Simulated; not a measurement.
# AlBH₂ (singlet): the correlation ladder, 6-31G

One table from this session's results is given with a row withheld; the runs are named, their logs left out.

Method: 6-31G, core rule «outside noble gas», up to 6 orbitals frozen; program: unnamed code, Gaussian basis.

Plan: UHF; CCSD(T) on RHF; CCSD(T) on UHF; BCCD(T) on RHF; CISD; CCSDT(Q) on RHF; CCSDT(Q) on UHF; CISDTQ; CCSDTQ on RHF; CASSCF and MRCISD+Q, 8 electrons in 10 orbitals; CASSCF and MRCISD+Q(relaxed), 8 electrons in 10 orbitals; CASSCF and NEVPT2, 8 electrons in 10 orbitals; Full CI.

21 further runs of the same task are left out: 8 that didn't finish, 13 set aside as unsound or not needed.

### The geometry

The geometry is a PBE0/def2-TZVP stationary point (not a proven minimum) of the parent state, kept for this charge and spin.

4 atoms, charge 0, spin multiplicity 1.

Atoms are counted from 1 here; the program's logs count them from 0.

Bond lengths: B1–Al2 2.079 Å, Al2–H3 1.585 Å, Al2–H4 1.585 Å. Angles: B1–Al2–H3 117.0°, B1–Al2–H4 117.0°, H3–Al2–H4 125.9°.

The first run:

in.yaml reads:

```yaml
crystal:
  periodic: [false, false, false]
  atoms:
    - {symbol: B, position_ang: [0.000000, 0.000000, 1.551119]}
    - {symbol: Al, position_ang: [0.000000, 0.000000, -0.528209]}
    - {symbol: H, position_ang: [0.000000, -1.411327, -1.248716]}
    - {symbol: H, position_ang: [0.000000, 1.411327, -1.248716]}
basis:
  gaussian: {orbitals: 6-31G}
magnetization: {spin_polarized: true, initial_magnetization: 0}
hamiltonian: {xc: hf}
output: {orbitals: {seedname: orbitals}}
```

Started as:

```console
> dft run in.yaml --threads 1 --pin off --events-out ev --progress --plain --max-ram 2393MiB
```

Among the steps run: UHF; CCSD(T) on RHF; CCSD(T) on UHF; BCCD(T) on RHF; CISD; CCSDT(Q) on RHF; CCSDT(Q) on UHF; CISDTQ; CCSDTQ on RHF; CASSCF and MRCISD+Q, 8 electrons in 10 orbitals; CASSCF and MRCISD+Q(relaxed), 8 electrons in 10 orbitals; CASSCF and NEVPT2, 8 electrons in 10 orbitals; Full CI.

One table of the session follows, with a row left open; its other results are not shown here.

```
                   method  from FCI (kJ/mol)
                      RHF             +280.2
                     RMP2             +103.0
                     CISD                  ?
                    RCCSD               +8.7
                 RCCSD(T)               +3.4
                  BCCD(T)               +3.3
                   RCCSDT               +1.1
                   CISDTQ               +1.3
                RCCSDT(Q)               +0.5
                  RCCSDTQ                0.0
           CASSCF valence              +62.0
           NEVPT2 valence              +19.0
           MRCISD valence               +1.8
         MRCISD+Q valence               +0.8
MRCISD+Q(relaxed) valence               -0.3
                      FCI                  0
```

**Question.** Estimate the row for CISD.

**Answer.** from FCI (kJ/mol): +27.4. In the column «from FCI (kJ/mol)» it lies between NEVPT2 valence (+19.0) and CASSCF valence (+62.0).

Left out of the table: UHF, UMP2, UCCSD, UCCSD(T), UCCSDT, UCCSDT(Q) (another determinant or state than the rows shown).

Caveats from the session: MRCISD+Q(relaxed) valence falls below full CI: the +Q correction isn't variational, and the cores differ from full CI's. Warnings in the runs' records: large orbital response.

Timing: 13 timed runs behind this (inputs of 4 atoms) took 0.63 to 50 s of wall time each (median 4 s), on one thread of Intel Xeon Platinum 8488C. Among them: BCCD(T)/6-31G, 1.8 s; CCSD(T)/6-31G (2 runs), 1.3 to 2.9 s each; CCSDT(Q)/6-31G (2 runs), 1.1 to 10 s each; CCSDTQ/6-31G, 12 s. This isn't a like-for-like benchmark. The hosts were shared with other jobs. The program was a development build.
